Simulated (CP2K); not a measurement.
**SiH3OF (SMILES O[SiH2]F): PBE/DZVP-MOLOPT-SR-GTH (core potential)**

What is the energy change on altering one bond length of SiH3OF at PBE/DZVP-MOLOPT-SR-GTH (core potential)? 

The calculation is run with CP2K 2026.2.

5 further runs of the same task are left out: 4 that didn't finish, 1 set aside as unsound or not needed. Runs told in other sessions of the task aren't counted.

## 1. The molecule

SiH3OF has 6 atoms, charge 0, and is taken as a singlet. SMILES: `O[SiH2]F`. Geometry: relaxed at PBE0-D4/def2-TZVP. This is one conformer, not always the lowest.

Bond lengths: O1–Si2 1.630 Å, Si2–F3 1.596 Å, O1–H4 0.958 Å, Si2–H5 1.474 Å, Si2–H6 1.482 Å. Angles: O1–Si2–F3 111.0°, O1–Si2–H5 106.4°, O1–Si2–H6 111.7°, F3–Si2–H5 108.2°, F3–Si2–H6 106.0°, Si2–O1–H4 119.1°, H5–Si2–H6 113.7°.

## 2. The energy at PBE/DZVP-MOLOPT-SR-GTH (core potential)

Input file mol.inp:

```
&GLOBAL
  PROJECT_NAME mol
  RUN_TYPE ENERGY
  PRINT_LEVEL MEDIUM
&END GLOBAL

&FORCE_EVAL
  METHOD QS
  &DFT
    BASIS_SET_FILE_NAME BASIS_MOLOPT
    POTENTIAL_FILE_NAME GTH_POTENTIALS
    CHARGE 0
    MULTIPLICITY 1
    &QS
      METHOD GPW
      EPS_DEFAULT 1.0E-10
    &END QS
    &MGRID
      CUTOFF 400
      REL_CUTOFF 50
      NGRIDS 4
    &END MGRID
    &POISSON
      PERIODIC NONE
      POISSON_SOLVER MULTIPOLE
    &END POISSON
    &SCF
      SCF_GUESS ATOMIC
      EPS_SCF 1.0E-06
      MAX_SCF 80
      ADDED_MOS 5
      &DIAGONALIZATION
        ALGORITHM STANDARD
      &END DIAGONALIZATION
      &MIXING
        METHOD PULAY_MIXING
        ALPHA 0.4
        NBUFFER 4
      &END MIXING
    &END SCF
    &XC
      &XC_FUNCTIONAL PBE
      &END XC_FUNCTIONAL
    &END XC
    &PRINT
      &MOMENTS
        PERIODIC F
        REFERENCE COM
        MAX_MOMENT 1
      &END MOMENTS
      &MO ON
        ENERGIES T
        OCCUPATION_NUMBERS T
        NDIGITS 6
        &EACH
          QS_SCF 0
        &END EACH
        ADD_LAST NUMERIC
      &END MO
      &HIRSHFELD OFF
      &END HIRSHFELD
    &END PRINT
  &END DFT
  &SUBSYS
    &CELL
      ABC [angstrom] 10.3 9.3 9.3
      PERIODIC NONE
    &END CELL
    &COORD
      SCALED T
      O    0.42289320   0.45262366   0.37409140
      Si   0.54248544   0.47411828   0.48677957
      F    0.52331068   0.37589247   0.62590860
      H    0.33933010   0.49126882   0.39758602
      H    0.66066990   0.42581720   0.41154301
      H    0.54994175   0.62410753   0.53986559
    &END COORD
    &KIND O
      BASIS_SET DZVP-MOLOPT-SR-GTH-q6
      POTENTIAL GTH-PBE-q6
    &END KIND
    &KIND Si
      BASIS_SET DZVP-MOLOPT-SR-GTH-q4
      POTENTIAL GTH-PBE-q4
    &END KIND
    &KIND F
      BASIS_SET DZVP-MOLOPT-SR-GTH-q7
      POTENTIAL GTH-PBE-q7
    &END KIND
    &KIND H
      BASIS_SET DZVP-MOLOPT-SR-GTH-q1
      POTENTIAL GTH-PBE-q1
    &END KIND
  &END SUBSYS
&END FORCE_EVAL
```

Launch:

```console
$ OMP_NUM_THREADS=1 cp2k.psmp -i mol.inp > mol.out 2>&1
```

What it wrote:

```text
CP2K| version string:                                       CP2K version 2026.2
[...]
 GLOBAL| Method name                                                        CP2K
[...]
 GLOBAL| Run type                                                         ENERGY
[...]
 DFT| Spin restricted Kohn-Sham (RKS) calculation                            RKS
 DFT| Multiplicity                                                             1
[...]
 DFT| Charge                                                                   0
[...]
 FUNCTIONAL| PBE:
 QS| Method:                                                                 GPW
[...]
 QS| Density cutoff [a.u.]:                                                200.0
[...]
 QS| Relative density cutoff [a.u.]:                                        25.0
[...]
                             - Atoms:                                          6
[...]
                             - Spherical basis functions:                     54
[...]
 Number of electrons:                                                         20
[...]
     1 NoMix/Diag. 0.40E+00    0.9     1.19173456       -45.6034576614 -4.56E+01
[...]
    19 Pulay/Diag. 0.40E+00    1.0     0.00000083       -46.0583309505  1.30E-05
  *** SCF run converged in    19 steps ***
[...]
  Overlap energy of the core charge distribution:               0.00000006909456
  Self energy of the core charge distribution:               -120.32805410611091
  Core Hamiltonian energy:                                     33.95955042388502
  Hartree energy:                                              50.83760885513724
  Exchange-correlation energy:                                -10.52743619250020
  Total energy:                                               -46.05833095049429
[...]
                     Mulliken Population Analysis
 #  Atom  Element  Kind  Atomic population                           Net charge
       1     O        1          6.356121                             -0.356121
       2     Si       2          3.579303                              0.420697
       3     F        3          7.324425                             -0.324425
       4     H        4          0.845436                              0.154564
       5     H        4          0.945565                              0.054435
       6     H        4          0.949150                              0.050850
 # Total charge                             20.000000                  0.000000
[...]
  Dipole moment [Debye]
    X= -0.7128626E+00 Y=  0.1359294E+01 Z= -0.2995812E+00  Total=      1.5638420
 ENERGY| Total FORCE_EVAL ( QS ) energy [hartree]            -46.058330950494295
[...]
```

Wall time 20 s (1 thread of Arm Neoverse V2, shared host); peak memory 1 GiB.

## 3. The distorted shape at the same level

Input file molecule.xyz:

```xyz
6

O     -1.038240    -0.239180    -1.081274
Si     0.378300    -0.009300     0.123900
F      0.180800    -0.922800     1.417800
H     -1.898940     0.120220    -0.862774
H      1.595600    -0.458500    -0.575800
H      0.455100     1.385600     0.617600
```

Input file molecule.inp:

```
&GLOBAL
  PROJECT_NAME molecule
  RUN_TYPE ENERGY
  PRINT_LEVEL MEDIUM
&END GLOBAL

&FORCE_EVAL
  METHOD QUICKSTEP
  &DFT
    BASIS_SET_FILE_NAME BASIS_MOLOPT
    POTENTIAL_FILE_NAME GTH_POTENTIALS
    CHARGE 0
    MULTIPLICITY 1
    # Quickstep
    &QS
      METHOD GPW
      EPS_DEFAULT 1.0E-10
    &END QS
    &MGRID
      CUTOFF 400
      REL_CUTOFF 50
      NGRIDS 4
    &END MGRID
    # cluster boundary conditions
    &POISSON
      PERIODIC NONE
      POISSON_SOLVER MULTIPOLE
    &END POISSON
    &SCF
      SCF_GUESS ATOMIC
      EPS_SCF 1.0E-06
      MAX_SCF 150
      ADDED_MOS 10
      &DIAGONALIZATION
        ALGORITHM STANDARD
      &END DIAGONALIZATION
      &MIXING
        METHOD PULAY_MIXING
        ALPHA 0.2
        NBUFFER 4
      &END MIXING
    &END SCF
    &XC
      &XC_FUNCTIONAL PBE
      &END XC_FUNCTIONAL
    &END XC
    # extra output
    &PRINT
      &MOMENTS
        PERIODIC F
        REFERENCE COM
        MAX_MOMENT 1
      &END MOMENTS
      &MO ON
        ENERGIES T
        OCCUPATION_NUMBERS T
        NDIGITS 6
        &EACH
          QS_SCF 0
        &END EACH
        ADD_LAST NUMERIC
      &END MO
      &HIRSHFELD OFF
      &END HIRSHFELD
    &END PRINT
  &END DFT
  # atoms, cell and kinds
  &SUBSYS
    # box in angstrom
    &CELL
      ABC [angstrom] 10.5 9.3 9.5
      PERIODIC NONE
    &END CELL
    &TOPOLOGY
      COORD_FILE_NAME molecule.xyz
      COORD_FILE_FORMAT XYZ
      &CENTER_COORDINATES
      &END CENTER_COORDINATES
    &END TOPOLOGY
    &KIND O
      BASIS_SET DZVP-MOLOPT-SR-GTH-q6
      POTENTIAL GTH-PBE-q6
    &END KIND
    &KIND Si
      BASIS_SET DZVP-MOLOPT-SR-GTH-q4
      POTENTIAL GTH-PBE-q4
    &END KIND
    &KIND F
      BASIS_SET DZVP-MOLOPT-SR-GTH-q7
      POTENTIAL GTH-PBE-q7
    &END KIND
    &KIND H
      BASIS_SET DZVP-MOLOPT-SR-GTH-q1
      POTENTIAL GTH-PBE-q1
    &END KIND
  &END SUBSYS
&END FORCE_EVAL
```

Launch:

```console
$ OMP_NUM_THREADS=1 cp2k.psmp -i molecule.inp -o molecule.out
```

What it wrote:

```text
CP2K| version string:                                       CP2K version 2026.2
[...]
 GLOBAL| Method name                                                        CP2K
[...]
 GLOBAL| Run type                                                         ENERGY
[...]
 DFT| Spin restricted Kohn-Sham (RKS) calculation                            RKS
 DFT| Multiplicity                                                             1
[...]
 DFT| Charge                                                                   0
[...]
 FUNCTIONAL| PBE:
 QS| Method:                                                                 GPW
[...]
 QS| Density cutoff [a.u.]:                                                200.0
[...]
 QS| Relative density cutoff [a.u.]:                                        25.0
[...]
                             - Atoms:                                          6
[...]
                             - Spherical basis functions:                     54
[...]
 Number of electrons:                                                         20
[...]
     1 NoMix/Diag. 0.20E+00    0.9     1.17692889       -45.5361555912 -4.55E+01
[...]
    21 Pulay/Diag. 0.20E+00    1.0     0.00000070       -46.0398794778  1.02E-05
  *** SCF run converged in    21 steps ***
[...]
  Overlap energy of the core charge distribution:               0.00000006169774
  Self energy of the core charge distribution:               -120.32805410611091
  Core Hamiltonian energy:                                     33.65523742235778
  Hartree energy:                                              51.07959859944255
  Exchange-correlation energy:                                -10.44666145516410
  Total energy:                                               -46.03987947777694
[...]
                     Mulliken Population Analysis
 #  Atom  Element  Kind  Atomic population                           Net charge
       1     O        1          6.442972                             -0.442972
       2     Si       2          3.506358                              0.493642
       3     F        3          7.307113                             -0.307113
       4     H        4          0.859486                              0.140514
       5     H        4          0.940491                              0.059509
       6     H        4          0.943580                              0.056420
 # Total charge                             20.000000                 -0.000000
[...]
  Dipole moment [Debye]
    X=  0.1567974E+00 Y=  0.1440577E+01 Z=  0.2789472E+00  Total=      1.4756895
 ENERGY| Total FORCE_EVAL ( QS ) energy [hartree]            -46.039879477776942
[...]
```

It took 22 s on 1 thread of Arm Neoverse V2, shared host; peak memory 1.1 GiB.

## 4. Results

At PBE/DZVP-MOLOPT-SR-GTH (core potential):

| quantity | value |
| --- | --- |
| first shape: total energy | -46.05833 Eh |
| first shape: dipole moment | 1.56 D |
| first shape: HOMO energy | -7.82 eV |
| first shape: LUMO energy | -0.02 eV |
| first shape: HOMO–LUMO gap | 7.80 eV |
| distorted shape: total energy | -46.03988 Eh |
| distorted shape: dipole moment | 1.48 D |
| distorted shape: HOMO energy | -7.33 eV |
| distorted shape: LUMO energy | -0.79 eV |
| distorted shape: HOMO–LUMO gap | 6.55 eV |
| energy change with the O1–Si2 bond stretched from 1.630 to 1.874 Å | 0.502 eV |

With the O1–Si2 bond stretched from 1.630 to 1.874 Å the energy rises by 0.50 eV (48.4 kJ/mol). The first shape isn't relaxed at this level, so the change isn't measured from a minimum.
